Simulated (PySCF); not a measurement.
Lewis adducts of Zr(F)4. Gas-phase values, no solvent. One relaxed conformer stands for each flexible species; it need not be the lowest. Strings in code marks are SMILES.

The numbers are results of TPSSh-D3(BJ)/def2-TZVP // BP86-D3(BJ)/def2-SVP (PySCF 2.14.0), not measurements. All candidates: neutral, multiplicity 1. 

* **HOMO–LUMO gap**: 7.58 eV
* **HOMO**: -6.91 eV
* **dipole moment**: 1.81 D

**Question.** Identify which member has these values.
A. `CC#N`
B. `CN(C)C`
C. `N`
D. [Zr(F)4(CH3CN)]

**Answer.** C, `N`. The others give `CC#N`: 8.80 eV, -8.59 eV, 3.99 D; `CN(C)C`: 6.31 eV, -5.41 eV, 0.43 D; [Zr(F)4(CH3CN)]: 7.96 eV, -9.65 eV, 8.79 D
